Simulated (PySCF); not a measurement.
**1-chloro-2-butyne: runs on many settings**

Aim: see how 1-chloro-2-butyne (`CC#CCCl`) answers to the choice of functional, basis, grid and SCF options, and what happens with inputs that are wrong on purpose.

Computed with PySCF 2.14.0, with density-fitted response routines of our own, on a single molecule, in the gas phase or a continuum. Atoms count from 0, in the outputs and in this text.

## 1. The molecule as given

10 atoms, charge 0, multiplicity 1; geometry from: GFN2-xTB.

Bonds of the start (Å): C0–C1 1.44, C1–C2 1.20, C2–C3 1.44, C3–Cl4 1.81, C0–H5 1.09, C0–H6 1.09, C0–H7 1.09, C3–H8 1.09, C3–H9 1.09.

## 2. Ultraviolet spectrum: PBE0/def2-SVPD

What the job is given:

```
{"job": {"kind": "uv", "xc": "PBE0", "basis": "def2-SVPD", "nstates": 1, "ntriplets": 0, "tda": false, "max_iter": 2, "scf": {"max_cycle": 75}}, "charge": 0, "multiplicity": 1}
C     -2.062759     0.187304    -0.171712
C     -0.628859     0.018838    -0.213742
C      0.557108    -0.153681    -0.265651
C      1.988420    -0.299592    -0.285889
Cl     2.771064     1.024359     0.663183
H     -2.549253    -0.783103    -0.077187
H     -2.333423     0.804085     0.684649
H     -2.410173     0.672321    -1.083345
H      2.296955    -1.238612     0.175899
H      2.379803    -0.227264    -1.301574
```

Level: TDDFT PBE0/def2-SVPD, vertical, gas phase, core orbitals frozen in the response.

Started as:

```console
> OMP_NUM_THREADS=1 python probes_run.py task.json out
```

This one command runs all jobs of the session in turn.

What it wrote:

```text
final grid: 83440 points
cycle   1  E = -614.9506394447  dE =  5.129e-01  |g| = 3.296e-01  |ddm| = 7.512e+00
cycle   2  E = -614.9516022112  dE = -9.628e-04  |g| = 3.320e-01  |ddm| = 2.261e+00
cycle   3  E = -614.9790281806  dE = -2.743e-02  |g| = 9.118e-02  |ddm| = 1.097e+00
cycle   4  E = -614.9806393247  dE = -1.611e-03  |g| = 4.596e-02  |ddm| = 1.847e-01
cycle   5  E = -614.9811437708  dE = -5.044e-04  |g| = 9.148e-03  |ddm| = 7.325e-02
cycle   6  E = -614.9811637367  dE = -1.997e-05  |g| = 1.926e-03  |ddm| = 2.961e-02
cycle   7  E = -614.9811647343  dE = -9.976e-07  |g| = 4.231e-04  |ddm| = 8.008e-03
cycle   8  E = -614.9811647841  dE = -4.976e-08  |g| = 9.295e-05  |ddm| = 1.222e-03
cycle   9  E = -614.9811647865  dE = -2.400e-09  |g| = 2.417e-05  |ddm| = 2.603e-04
cycle  10  E = -614.9811647866  dE = -1.542e-10  |g| = 5.277e-06  |ddm| = 7.816e-05
converged SCF energy = -614.9811647866

Static polarisability (au): isotropic 63.798, principal 46.395 53.763 91.236

Singlet excitations
state   eV       nm        f      main configurations
  1   5.6915    217.8   0.00009   H->L 0.96
```

Run time: 10 s. Hardware: 1 thread of Arm Neoverse V1, shared host; peak memory 0.62 GiB.

Why it failed: The SCF converged, but the response equations did not within 2 iterations. Cure: allow more iterations. Numbers from the part that failed are no properties of the molecule.

## 3. NMR shieldings: PBE/pcSseg-1

Same as in step 2 but for these lines:

```diff
@@ -1,2 +1,2 @@
-{"job": {"kind": "uv", "xc": "PBE0", "basis": "def2-SVPD", "nstates": 1, "ntriplets": 0, "tda": false, "max_iter": 2, "scf": {"max_cycle": 75}}, "charge": 0, "multiplicity": 1}
+{"job": {"kind": "nmr", "xc": "PBE", "basis": "pcSseg-1", "pop": true, "scf": {"level_shift": 0.1}}, "charge": 0, "multiplicity": 1}
 C     -2.062759     0.187304    -0.171712
```

With the program's defaults for keys left out, this is: GIAO PBE/pcSseg-1 NMR shielding, non-relativistic, gas phase.

What it wrote:

```text
final grid: 83440 points
cycle   1  E = -615.0916841997  dE =  4.268e-01  |g| = 4.036e-01  |ddm| = 3.312e+00
cycle   2  E = -615.0921584290  dE = -4.742e-04  |g| = 4.252e-01  |ddm| = 1.077e+00
cycle   3  E = -615.1338736842  dE = -4.172e-02  |g| = 1.009e-01  |ddm| = 3.988e-01
cycle   4  E = -615.1361524512  dE = -2.279e-03  |g| = 3.922e-02  |ddm| = 1.256e-01
cycle   5  E = -615.1364710704  dE = -3.186e-04  |g| = 9.188e-03  |ddm| = 2.893e-02
cycle   6  E = -615.1364908885  dE = -1.982e-05  |g| = 1.819e-03  |ddm| = 1.047e-02
cycle   7  E = -615.1364916285  dE = -7.400e-07  |g| = 6.798e-04  |ddm| = 2.461e-03
cycle   8  E = -615.1364917233  dE = -9.487e-08  |g| = 1.521e-04  |ddm| = 6.278e-04
cycle   9  E = -615.1364917290  dE = -5.668e-09  |g| = 3.204e-05  |ddm| = 1.746e-04
cycle  10  E = -615.1364917293  dE = -2.740e-10  |g| = 4.758e-06  |ddm| = 3.716e-05
level shift removed, Fock matrix diagonalised once more
converged SCF energy = -615.1364917293

GIAO shielding tensors (ppm)
atom      isotropic    diamagn.    paramagn.     s11        s22        s33       span
  0 C      177.308     254.158     -76.850    169.009    169.534    193.381     24.373
  1 C       90.755     262.838    -172.082     14.461     18.063    239.742    225.281
  2 C      101.726     262.094    -160.369      8.724     22.395    274.057    265.333
  3 C      141.955     249.310    -107.355    118.202    136.695    170.969     52.768
  4 Cl     765.321    1146.315    -380.994    498.570    703.006   1094.385    595.815
  5 H       29.569      28.817       0.752     24.628     27.836     36.244     11.615
  6 H       29.509      29.238       0.271     24.628     28.095     35.803     11.176
  7 H       29.553      28.396       1.157     24.552     27.927     36.181     11.628
  8 H       27.253      28.338      -1.085     21.116     27.199     33.444     12.327
  9 H       27.256      27.923      -0.667     21.109     27.199     33.460     12.351
```

Wall time 13 s (1 thread of Arm Neoverse V1, shared host).

The references, computed at this level on geometries of the same kind, shield at (ppm): ¹H TMS 31.64, ¹³C TMS 182.6. Their shielding less the atom's gives the shift. The references are single molecules in the gas phase. Atoms listed in one row are averaged.

```
     atoms                                     environment  σ (ppm)  δ (ppm)
        C1                                   alkyne carbon     90.8     91.9
        C2                                   alkyne carbon    101.7     80.9
        C3                propargylic sp3 CH2 bonded to Cl    142.0     40.7
        C0                       propargylic methyl carbon    177.3      5.3
    H8, H9  hydrogen on a propargylic sp3 CH2 bonded to Cl    27.25     4.39
H5, H6, H7         hydrogen on a propargylic methyl carbon    29.54     2.10
       Cl4                            chlorine bonded to C      765        –
```

Charges from the same density, by scheme (e):

```
atoms  Mulliken    IAO  Hirshfeld  ESP fit
   C0     -0.15  -0.44      -0.08    -0.51
   C1     -0.19  -0.02      -0.04     0.05
   C2     -0.08  -0.08      -0.08    -0.06
   C3     -0.20  -0.25      -0.01    -0.36
  Cl4     -0.14  -0.10      -0.09    -0.11
```

Mayer bond orders: C0–C1 1.26, C1–C2 2.50, C2–C3 1.15, C3–Cl4 1.03.

Orbitals, density, ELF and potential are computed afterwards from the orbital file.

Frontier orbitals at PBE/pcSseg-1, with the share of their density that lies nearest to each atom:

```
orbital  energy (eV)                                    lies on
   HOMO        -6.39            C1, C2 about 35 % each; Cl4 8 %
   LUMO        -1.12  Cl4 33 %; C1, C3 about 20 % each; C2 11 %
```

ELF in a plane through or near 5 of the atoms.

Ten even steps from ' ' (0.00) to '@' (0.99):
```
                                                        
                                                        
            ....::::..                                  
        ..--==++**++==..                                
    ..--++####%%%%%%**..              ..::              
    ::**%%##....%%@@**              ==%%@@%%==          
  ..==##@@==++##==%%--    ::--::    ##@@@@@@%%..        
  ..--##%%%%==--****  ..==****++--::%%@@@@@@##..        
    ::==******%%%%++==****%%%%****##**##%%**--          
      ......--++  ..%%++::++++++::@@::**--==::          
          ..--==##**@@--@@::++%%..@@::======::          
          ..==**::::##**--##%%++**##++**%%**--          
          ..::++++----++**####**++::==##%%##==          
              ......  ::==++++==::  ..==**++::          
                        ..--::..        ....            
                                                        
                                                        
                                                        
                                                        
                                                        
```
The map spans 10.6 Å across and 8.2 Å up, centred on the molecule. Atoms in the plane (x, y in Å): C0 (2.1, 0.0), C1 (0.6, 0.0), C2 (-0.6, -0.1), C3 (-2.0, -0.2), Cl4 (-2.7, 1.5).

log10 of the density (e/Å³) in the same plane.

Ten even steps from '0' (-4.0) to '9' (2.0):
```
0000001110000000000000000000
0001122222100000000000000000
0012333333221000000000000000
0123445554332100011111000000
0234566665433222222332210000
1234567766543333334443321000
1335678976544444445554431000
1234667766555555556665432100
1234566666666666666765532100
0123455677677778778975532100
0123345698779779777865532100
0012345676667766666665532100
0002345566555655555555432100
0001234444444444444444321000
0001123333333333333333211000
0000112222222222222221100000
0000000111111111000000000000
0000000000000000000000000000
0000000000000000000000000000
0000000000000000000000000000
```
The map spans 10.6 Å across and 8.2 Å up, centred on the molecule. Atoms in the plane (x, y in Å): C0 (2.1, 0.0), C1 (0.6, 0.0), C2 (-0.6, -0.1), C3 (-2.0, -0.2), Cl4 (-2.7, 1.5).

On the surface of density 0.002 e/bohr³ the electrostatic potential runs from -0.90 V near Cl4 to 1.03 V near H8.

## 4. Shielding tensors: revPBE/cc-pVDZ in acetonitrile

Same as in step 3 but for these lines:

```diff
@@ -1,2 +1,2 @@
-{"job": {"kind": "nmr", "xc": "PBE", "basis": "pcSseg-1", "pop": true, "scf": {"level_shift": 0.1}}, "charge": 0, "multiplicity": 1}
+{"job": {"kind": "nmr", "xc": "revPBE", "basis": "cc-pVDZ", "solvent": "acetonitrile", "pop": true, "grid": 3}, "charge": 0, "multiplicity": 1}
 C     -2.062759     0.187304    -0.171712
```

Level: GIAO revPBE/cc-pVDZ NMR shielding, non-relativistic, IEF-PCM acetonitrile.

What it wrote:

```text
coarse grid: 9072 points
cycle   1  E = -615.3892927404  dE =  4.622e-01  |g| = 4.055e-01  |ddm| = 6.642e+00
cycle   2  E = -615.3778931000  dE =  1.140e-02  |g| = 4.557e-01  |ddm| = 1.962e+00
cycle   3  E = -615.4330196815  dE = -5.513e-02  |g| = 1.455e-01  |ddm| = 1.052e+00
cycle   4  E = -615.4379321929  dE = -4.913e-03  |g| = 5.210e-02  |ddm| = 2.533e-01
cycle   5  E = -615.4385998803  dE = -6.677e-04  |g| = 8.363e-03  |ddm| = 9.051e-02
cycle   6  E = -615.4386154958  dE = -1.562e-05  |g| = 2.667e-03  |ddm| = 2.031e-02
cycle   7  E = -615.4386171786  dE = -1.683e-06  |g| = 7.571e-04  |ddm| = 6.035e-03
final grid: 124392 points
cycle   8  E = -615.4573209305  dE = -1.614e-05  |g| = 1.100e-02  |ddm| = 9.742e-02
cycle   9  E = -615.4572925055  dE =  2.842e-05  |g| = 1.516e-02  |ddm| = 5.385e-02
cycle  10  E = -615.4573533075  dE = -6.080e-05  |g| = 1.700e-03  |ddm| = 3.004e-02
cycle  11  E = -615.4573541065  dE = -7.989e-07  |g| = 1.996e-04  |ddm| = 4.132e-03
cycle  12  E = -615.4573541149  dE = -8.466e-09  |g| = 8.803e-05  |ddm| = 4.528e-04
cycle  13  E = -615.4573541161  dE = -1.205e-09  |g| = 5.790e-05  |ddm| = 1.898e-04
cycle  14  E = -615.4573541170  dE = -8.292e-10  |g| = 7.230e-06  |ddm| = 8.142e-05
converged SCF energy = -615.4573541170

GIAO shielding tensors (ppm)
atom      isotropic    diamagn.    paramagn.     s11        s22        s33       span
  0 C      190.422     257.030     -66.608    182.685    183.437    205.143     22.458
  1 C      109.279     259.813    -150.534     39.203     44.388    244.245    205.042
  2 C      122.096     259.973    -137.877     40.692     50.815    274.780    234.088
  3 C      155.252     252.129     -96.876    129.393    149.127    187.237     57.844
  4 Cl     823.664    1146.747    -323.083    597.468    769.649   1103.875    506.407
  5 H       29.697      29.398       0.299     24.924     27.976     36.191     11.267
  6 H       29.693      30.179      -0.485     24.976     28.290     35.814     10.838
  7 H       29.711      28.861       0.850     24.895     28.086     36.153     11.258
  8 H       27.252      29.117      -1.865     21.294     27.083     33.377     12.084
  9 H       27.253      28.480      -1.227     21.286     27.085     33.389     12.103
```

Wall time 8 s (1 thread of Arm Neoverse V1, shared host); peak memory 0.57 GiB.

Key values: σ C1 109.3, C2 122.1, C3 155.3, C0 190.4, H8 27.25, H5 29.70 ppm (means over like atoms).

[end of part 1 of 2]
